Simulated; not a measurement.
Reactions of C6H8 (`C1=CCCC=C1`).

Isolated molecules relaxed with PBE0-D4/def2-TZVP; ΔE leaves out vibrations. CBS: MP2 limit from def2 TZ/QZ plus the TZ coupled-cluster correction, frozen cores. This one scheme is used for every species, atoms too. Functionals use def2-TZVPP. B3LYP here is the variant with VWN-RPA as its local correlation; programs differ in this. No spin–orbit coupling; open shells (•) take unrestricted orbitals. Spin–orbit coupling would lower the free atoms: a little for C. One conformer a species, not always the lowest.

| reaction | r2SCAN-D4 (kJ/mol) | B3LYP-D4 (kJ/mol) | CCSD/CBS(def2) (kJ/mol) | MP2/CBS(def2) (kJ/mol) |
| --- | --- | --- | --- | --- |
| `C1=CCCC=C1` → `C=C1C=CCC1` | 1 | 4 | 6 | 6 |
| `C1=CCCC=C1` → `CC=C=C=CC` | 138 | 135 | 165 | 169 |
| `C1=CCCC=C1` → `C=CCC#CC` | 145 | 132 | 133 | 136 |
| `C1=CCCC=C1` → `CC1=CCC=C1` | -10 | -4 | -4 | -11 |
| `C1=CCCC=C1` → `C=C1CCC1=C` | 104 | 102 | 110 | 114 |
| `C1=CCCC=C1` → `CC1C=CC=C1` | 7 | 11 | 8 | 0 |
| `C1=CCCC=C1` → `C1CC2=C1CC2` | 279 | 291 | 280 | 270 |
| `C1=CCCC=C1` → 6 C• + 8 H• | 6207 | 6188 | 6073 | 6280 |
| `C1=CCCC=C1` → `C1=C[C@H]2C[C@H]2C1` | 45 | 61 | 48 | 38 |

Q: Give the CCSD(T)/CBS values in the same order. (An estimate is asked.)

A: the program gave: 6, 162, 137, -5, 110, 6, 277, 6168, 49 kJ/mol.

Largest T1 diagnostic: 0.013, for `CC=C=C=CC`.

Wall-clock times of runs on species here: CCSD(T)/def2-TZVPP single point (9 runs), 15 s to 24 min each. They ran on 2 to 4 threads of various AMD EPYC, Arm Neoverse and Intel Xeon processors (where recorded), plus one NVIDIA H100 GPU for 2 of the runs. Some shared hosts and GPUs; development build.
